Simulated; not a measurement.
**InSe (R3m, No. 160)**

Level of theory: PBE-D3(BJ) (PAW).

Cell: relaxed at this level.

- interlayer binding energy = 19.2 meV/Å²
- layer repeat distance = 8.301 Å

Note: a polar monolayer was run without dipole correction.

Spin–orbit coupling is not included.

The computed numbers hold no vibrational or temperature effects.
